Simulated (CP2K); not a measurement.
# BLYP-D3(BJ)/DZVP-MOLOPT-SR-GTH (core potential) run of H3NO (hydroxylamine)

What is the vertical singlet–triplet gap of H3NO (hydroxylamine) at BLYP-D3(BJ)/DZVP-MOLOPT-SR-GTH (core potential)? 

The results are computed with CP2K 2026.2.

2 further runs of the same task are left out: 2 set aside as unsound or not needed.

### 1 Starting point

H3NO: 5 atoms, total charge 0, spin state singlet. As SMILES, `NO`. The coordinates come from a PBE0-D4/def2-TZVP relaxation. This is one conformer, not always the lowest.

Bond lengths: N1–O2 1.422 Å, N1–H3 1.016 Å, N1–H4 1.016 Å, O2–H5 0.960 Å. Angles: N1–O2–H5 102.8°, O2–N1–H3 104.5°, O2–N1–H4 104.5°, H3–N1–H4 106.0°.

### 2 The energy at BLYP-D3(BJ)/DZVP-MOLOPT-SR-GTH (core potential)

molecule.xyz reads:

```xyz
5

N     -0.165120    -0.361290    -0.321170
O      0.364460     0.666040     0.508060
H     -0.162690    -1.190020     0.266770
H     -1.141650    -0.109840    -0.446210
H      1.105010     0.995100    -0.007440
```

run.inp reads:

```
&GLOBAL
  PROJECT_NAME run
  RUN_TYPE ENERGY
  PRINT_LEVEL MEDIUM
&END GLOBAL

&FORCE_EVAL
  METHOD QS
  &DFT
    BASIS_SET_FILE_NAME BASIS_MOLOPT
    POTENTIAL_FILE_NAME GTH_POTENTIALS
    &QS
      METHOD GPW
      EPS_DEFAULT 1.0E-10
    &END QS
    &MGRID
      CUTOFF 400
      REL_CUTOFF 50
      NGRIDS 4
    &END MGRID
    &POISSON
      PERIODIC NONE
      POISSON_SOLVER MULTIPOLE
    &END POISSON
    &SCF
      SCF_GUESS ATOMIC
      EPS_SCF 1.0E-06
      MAX_SCF 50
      &OT
        MINIMIZER DIIS
        PRECONDITIONER FULL_SINGLE_INVERSE
      &END OT
      &OUTER_SCF
        EPS_SCF 1.0E-06
        MAX_SCF 5
      &END OUTER_SCF
    &END SCF
    &XC
      &XC_FUNCTIONAL BLYP
      &END XC_FUNCTIONAL
      &VDW_POTENTIAL
        POTENTIAL_TYPE PAIR_POTENTIAL
        &PAIR_POTENTIAL
          TYPE DFTD3(BJ)
          PARAMETER_FILE_NAME dftd3.dat
          REFERENCE_FUNCTIONAL BLYP
          R_CUTOFF 15
        &END PAIR_POTENTIAL
      &END VDW_POTENTIAL
    &END XC
    &PRINT
      &MOMENTS
        PERIODIC F
        REFERENCE COM
        MAX_MOMENT 1
      &END MOMENTS
      &MO_CUBES
        NLUMO 5
        NHOMO -1
        WRITE_CUBE F
      &END MO_CUBES
      &HIRSHFELD OFF
      &END HIRSHFELD
    &END PRINT
  &END DFT
  &SUBSYS
    &CELL
      ABC 9.2 9.2 8
      PERIODIC NONE
    &END CELL
    &TOPOLOGY
      COORD_FILE_NAME molecule.xyz
      COORD_FILE_FORMAT XYZ
      &CENTER_COORDINATES
      &END CENTER_COORDINATES
    &END TOPOLOGY
    &KIND N
      BASIS_SET DZVP-MOLOPT-SR-GTH-q5
      POTENTIAL GTH-BLYP-q5
    &END KIND
    &KIND O
      BASIS_SET DZVP-MOLOPT-SR-GTH-q6
      POTENTIAL GTH-BLYP-q6
    &END KIND
    &KIND H
      BASIS_SET DZVP-MOLOPT-SR-GTH-q1
      POTENTIAL GTH-BLYP-q1
    &END KIND
  &END SUBSYS
&END FORCE_EVAL
```

On the command line:

```bash
$ OMP_NUM_THREADS=1 cp2k.psmp -i run.inp -o run.out
```

The program printed:

```text
CP2K| version string:                                       CP2K version 2026.2
[...]
 GLOBAL| Method name                                                        CP2K
[...]
 GLOBAL| Run type                                                         ENERGY
[...]
 DFT| Spin restricted Kohn-Sham (RKS) calculation                            RKS
 DFT| Multiplicity                                                             1
[...]
 DFT| Charge                                                                   0
[...]
 FUNCTIONAL| BECKE88:
 FUNCTIONAL| LYP:
[...]
 QS| Method:                                                                 GPW
[...]
 QS| Density cutoff [a.u.]:                                                200.0
[...]
 QS| Relative density cutoff [a.u.]:                                        25.0
[...]
                             - Atoms:                                          5
[...]
                             - Spherical basis functions:                     41
[...]
 Number of electrons:                                                         14
[...]
     1 OT DIIS     0.80E-01    0.5     0.22947489       -26.3096785783 -2.63E+01
[...]
    26 OT DIIS     0.80E-01    0.6     0.00000095       -27.6701095929 -6.23E-11
  *** SCF run converged in    26 steps ***
[...]
  Overlap energy of the core charge distribution:               0.00000018280143
  Self energy of the core charge distribution:                -70.88249455971889
  Core Hamiltonian energy:                                     20.80849444500113
  Hartree energy:                                              29.48938204129536
  Exchange-correlation energy:                                 -7.08270129613342
  Dispersion energy:                                           -0.00279040611526
  Total energy:                                               -27.67010959286966
[...]
                     Mulliken Population Analysis
 #  Atom  Element  Kind  Atomic population                           Net charge
       1     N        1          5.096704                             -0.096704
       2     O        2          6.291785                             -0.291785
       3     H        3          0.884527                              0.115473
       4     H        3          0.884727                              0.115273
       5     H        3          0.842257                              0.157743
 # Total charge                             14.000000                  0.000000
[...]
  Dipole moment [Debye]
    X= -0.3159001E+00 Y= -0.4306968E+00 Z= -0.2163059E+00  Total=      0.5762645
[...]
 HOMO - LUMO gap [eV] :    7.009204
 ENERGY| Total FORCE_EVAL ( QS ) energy [hartree]            -27.670109592869657
[...]
```

It took 16 s on 1 thread of Arm Neoverse V2, shared host; peak memory 0.65 GiB.

### 3 The triplet at the same level

molecule.xyz is that of step 2.

gas.inp reads:

```
&GLOBAL
  PROJECT gas
  RUN_TYPE ENERGY
  PRINT_LEVEL MEDIUM
&END

&FORCE_EVAL
  METHOD QUICKSTEP
  &DFT
    BASIS_SET_FILE_NAME BASIS_MOLOPT
    POTENTIAL_FILE_NAME GTH_POTENTIALS
    MULTIPLICITY 3
    UKS T
    &QS
      METHOD GPW
      EPS_DEFAULT 1.0E-10
    &END
    &MGRID
      CUTOFF 400
      REL_CUTOFF 50
      NGRIDS 4
    &END
    &POISSON
      PERIODIC NONE
      POISSON_SOLVER MULTIPOLE
    &END
    &SCF
      SCF_GUESS ATOMIC
      EPS_SCF 1.0E-06
      MAX_SCF 40
      &OT
        MINIMIZER DIIS
        PRECONDITIONER FULL_ALL
      &END
      &OUTER_SCF
        EPS_SCF 1.0E-06
        MAX_SCF 8
      &END
    &END
    &XC
      &XC_FUNCTIONAL BLYP
      &END
      &VDW_POTENTIAL
        POTENTIAL_TYPE PAIR_POTENTIAL
        &PAIR_POTENTIAL
          TYPE DFTD3(BJ)
          PARAMETER_FILE_NAME dftd3.dat
          REFERENCE_FUNCTIONAL BLYP
          R_CUTOFF 15
        &END
      &END
    &END
    &PRINT
      &MOMENTS
        PERIODIC F
        REFERENCE COM
        MAX_MOMENT 1
      &END
      &MO_CUBES
        NLUMO 1
        NHOMO -1
        WRITE_CUBE F
      &END
      &HIRSHFELD OFF
      &END
    &END
  &END
  &SUBSYS
    &CELL
      ABC 9.2 9.2 8
      PERIODIC NONE
    &END
    &TOPOLOGY
      COORD_FILE_NAME molecule.xyz
      COORD_FILE_FORMAT XYZ
      &CENTER_COORDINATES
      &END
    &END
    &KIND N
      BASIS_SET DZVP-MOLOPT-SR-GTH-q5
      POTENTIAL GTH-BLYP-q5
    &END
    &KIND O
      BASIS_SET DZVP-MOLOPT-SR-GTH-q6
      POTENTIAL GTH-BLYP-q6
    &END
    &KIND H
      BASIS_SET DZVP-MOLOPT-SR-GTH-q1
      POTENTIAL GTH-BLYP-q1
    &END
  &END
&END
```

On the command line:

```bash
$ OMP_NUM_THREADS=1 cp2k.psmp -i gas.inp -o gas.out
```

The program printed:

```text
CP2K| version string:                                       CP2K version 2026.2
[...]
 GLOBAL| Method name                                                        CP2K
[...]
 GLOBAL| Run type                                                         ENERGY
[...]
 DFT| Spin unrestricted (spin-polarized) Kohn-Sham calculation               UKS
 DFT| Multiplicity                                                             3
[...]
 DFT| Charge                                                                   0
[...]
 FUNCTIONAL| BECKE88:
 FUNCTIONAL| LYP:
[...]
 QS| Method:                                                                 GPW
[...]
 QS| Density cutoff [a.u.]:                                                200.0
[...]
 QS| Relative density cutoff [a.u.]:                                        25.0
[...]
                             - Atoms:                                          5
[...]
                             - Spherical basis functions:                     41
[...]
 Number of electrons:                                                          8
[...]
     1 OT DIIS     0.15E+00    1.1     0.13137558       -26.3327620655 -2.63E+01
[...]
    27 OT DIIS     0.15E+00    1.2     0.00000082       -27.4311613252 -1.71E-09
  *** SCF run converged in    27 steps ***
[...]
  Overlap energy of the core charge distribution:               0.00000018280143
  Self energy of the core charge distribution:                -70.88249455971889
  Core Hamiltonian energy:                                     21.11405147294752
  Hartree energy:                                              29.42536568596674
  Exchange-correlation energy:                                 -7.08529370107750
  Dispersion energy:                                           -0.00279040611526
  Total energy:                                               -27.43116132519597
[...]
                     Mulliken Population Analysis
 #  Atom  Element  Kind  Atomic population (alpha,beta) Net charge  Spin moment
       1     N        1         3.241357     1.898882    -0.140239     1.342476
       2     O        2         3.371877     2.855582    -0.227459     0.516295
       3     H        3         0.456304     0.423724     0.119972     0.032580
       4     H        3         0.456690     0.423725     0.119586     0.032965
       5     H        3         0.473772     0.398088     0.128140     0.075684
 # Total charge and spin        8.000000     6.000000    -0.000000     2.000000
[...]
  Dipole moment [Debye]
    X= -0.6779686E+00 Y= -0.9834325E+00 Z= -0.5609747E+00  Total=      1.3196490
[...]
 HOMO - LUMO gap [eV] :    0.608064
 ENERGY| Total FORCE_EVAL ( QS ) energy [hartree]            -27.431161325195969
[...]
```

Run time: 33 s. Hardware: 1 thread of Arm Neoverse V2, shared host; peak memory 0.82 GiB.

### 4 Summary of results

Level: BLYP-D3(BJ)/DZVP-MOLOPT-SR-GTH (core potential).

| quantity | value |
| --- | --- |
| singlet: total energy | -27.67011 Eh |
| singlet: dipole moment | 0.58 D |
| singlet: HOMO energy | -5.72 eV |
| singlet: LUMO energy | 1.29 eV |
| singlet: HOMO–LUMO gap | 7.01 eV |
| singlet: dispersion energy | -7.33 kJ/mol |
| triplet: total energy | -27.43116 Eh |
| triplet: dipole moment | 1.32 D |
| triplet: HOMO energy (highest over α and β) | 0.45 eV |
| triplet: dispersion energy | -7.33 kJ/mol |
| triplet: ⟨S²⟩ | 2.005 |
| vertical energy of the triplet above the singlet | 6.502 eV |

At this shape the triplet lies 6.50 eV (150 kcal/mol) above the singlet.
